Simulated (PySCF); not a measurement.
**Does the structure fit the spectrum?**

A compound C4H6O gives the data below (simulated from a calculation) and was assigned the structure `C=C[C@@H]1CO1`.

13C{1H} NMR (computed): δ 132.4 (CH, 2C), 57.1 (CH3), 56.0 (CH).

1H NMR (400 MHz, computed): δ 7.85 (d, J = 1.9 Hz, 2H), 3.74 (t, J = 1.9 Hz, 1H), 3.28 (s, 3H).

Computed data (PySCF 2.14): shieldings: GIAO B3LYP/pcSseg-2, PBE0-D3(BJ)/def2-SVP structure, J: B3LYP/pcJ-1 (without the spin–dipole term). One conformer, one averaged value for each set of equivalent atoms, non-relativistic, no solvent.

Shifts are taken against calculated references (same method and geometry level): 1H (σref 31.39), 13C (σref 179.19) vs TMS.

Question: Compare with the shifts computed for the proposed structure, pairing carbons in order of shift.

Answer: Mapped SMILES: `[CH2:1]=[CH:2][C@@H:3]1[CH2:4][O:5]1`; H(Xn) means a hydrogen on atom n.

```json
{"atom": "C2", "computed for proposal": "154.0", "given list": "132.4", "difference": "+21.6"}
{"atom": "C1", "computed for proposal": "126.5", "given list": "132.4", "difference": "-5.9"}
{"atom": "C3", "computed for proposal": "55.8", "given list": "57.1", "difference": "-1.3"}
{"atom": "C4", "computed for proposal": "50.3", "given list": "56.0", "difference": "-5.7"}
```

The rms difference is 11.6 ppm and the largest +21.6 ppm at C2 (alkene CH). The proposal also would give 4 carbon signals, not 3. The carbon types in order of shift don't match either: CH, CH2, CH, CH2 for the proposal against CH, CH, CH3, CH in the data. The proposal doesn't fit.

Question: Which isomer fits?

Answer: `InChI=1S/C4H6O/c1-5-4-2-3-4/h2-4H,1H3`.

- Carbon types of the structure: 3 × CH, 1 × CH3, which accounts for all hydrogens.
- δC 132.4: alkene CH; an sp2 carbon of a C=C bond.
- δC 57.1: methyl carbon bonded to O; deshielded by the electronegative neighbour.
- δH 7.85: hydrogen on an alkene CH; attached to an sp2 carbon and in the plane of the double bond.
- δH 3.74: hydrogen on a three-membered-ring carbon; its carbon carries O, an electronegative neighbour.

The shifts were computed for this structure.

Multiplet labels drop couplings under 1 Hz and merge nearly equal ones. Unscaled 3J(H,H) at this level run about 10 % above measured values. Shifts are as computed. Against solution values, carbons near 30 ppm lie about +3 ppm off and those near 130 ppm about +8 ppm. Of 1211 compounds with measured shifts, 218 miss one by over three times the rms of a fit or turn the order of signals round; such compounds aren't used in these exercises.

Wall time of the runs with 11 atoms in the input: B3LYP/pcJ-1 indirect spin-spin coupling, 17 s; B3LYP/pcSseg-2 NMR shielding (2 runs), 23 to 34 s each. They ran on one thread (processor not recorded). Each time covers all that its run computed.
